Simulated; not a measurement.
Two members of one family (CnHm), computed with an electronic-structure code in the gas phase. The two geometries come from different levels. HOMO and LUMO are taken over both spins. The spins of the ions were chosen, not always searched. A dash marks a value that wasn't run or was left out as unsound. The structures are stationary points that may keep the symmetry of their start.

First: C4H2⁺ (doublet, charge 1, PBE-D4/def2-TZVP geometry; reduced ion singlet).

```xyz
6

C     0.068   -0.660    0.002
C    -0.196    1.896   -0.006
C     0.196   -1.896    0.006
C    -0.068    0.660   -0.002
H    -0.307    2.971   -0.010
H     0.307   -2.971    0.010
```

```csv
level,HOMO (eV),LUMO (eV),gap (eV),vertical EA (eV)
PBE-D4/def2-TZVP,-13.27,-12.95,0.32,9.69
revPBE-D4/def2-TZVP,-13.21,-12.84,0.37,–
r2SCAN-D4/def2-TZVP,-13.46,-12.58,0.88,9.61
B3LYP-D4/def2-TZVP,-14.14,-12.17,1.97,–
PBE0-D4/def2-SVP,-14.43,-12.01,2.42,–
```

Second: C4H5⁺ (singlet, charge 1, PBE-D4/def2-SVP geometry).

| atom | x (Å) | y (Å) | z (Å) |
| --- | --- | --- | --- |
| C1 | -1.039 | -0.271 | 1.019 |
| C2 | -0.025 | -0.060 | 0.093 |
| C3 | 0.527 | 0.687 | -1.029 |
| C4 | 0.057 | -1.088 | 1.021 |
| H5 | 1.571 | 0.405 | -1.252 |
| H6 | -2.013 | 0.005 | 1.451 |
| H7 | 0.599 | -1.941 | 1.458 |
| H8 | -0.110 | 0.485 | -1.921 |
| H9 | 0.433 | 1.777 | -0.840 |

Task: What does the change do? Estimate second minus first.

Result: 
```csv
level,Δ HOMO (eV),Δ LUMO (eV),Δ gap (eV),Δ vertical EA (eV)
PBE-D4/def2-TZVP,-1.03,4.55,5.58,-4.64
revPBE-D4/def2-TZVP,-1.07,4.52,5.59,–
r2SCAN-D4/def2-TZVP,-1.12,4.55,5.67,-4.55
B3LYP-D4/def2-TZVP,-1.38,4.72,6.10,–
PBE0-D4/def2-SVP,-1.37,4.76,6.13,–
```

Timing: 20 timed runs behind this (inputs of 6 to 9 atoms) needed 0.45 to 10 s of wall time each (median 1.8 s), on 4 threads of Arm Neoverse V2. For example: PBE-D4/def2-TZVP single point (5 runs, 6 to 9 atoms), 0.55 to 10 s each; PBE-D4/def2-SVP relaxation (9 atoms), 1.8 s; B3LYP-D4/def2-TZVP single point (2 runs, 6 to 9 atoms), 1.1 to 4.4 s each; PBE-D4/def2-TZVP relaxation (6 atoms), 10 s. This isn't a like-for-like benchmark. The hosts were shared, and the program was a development build.
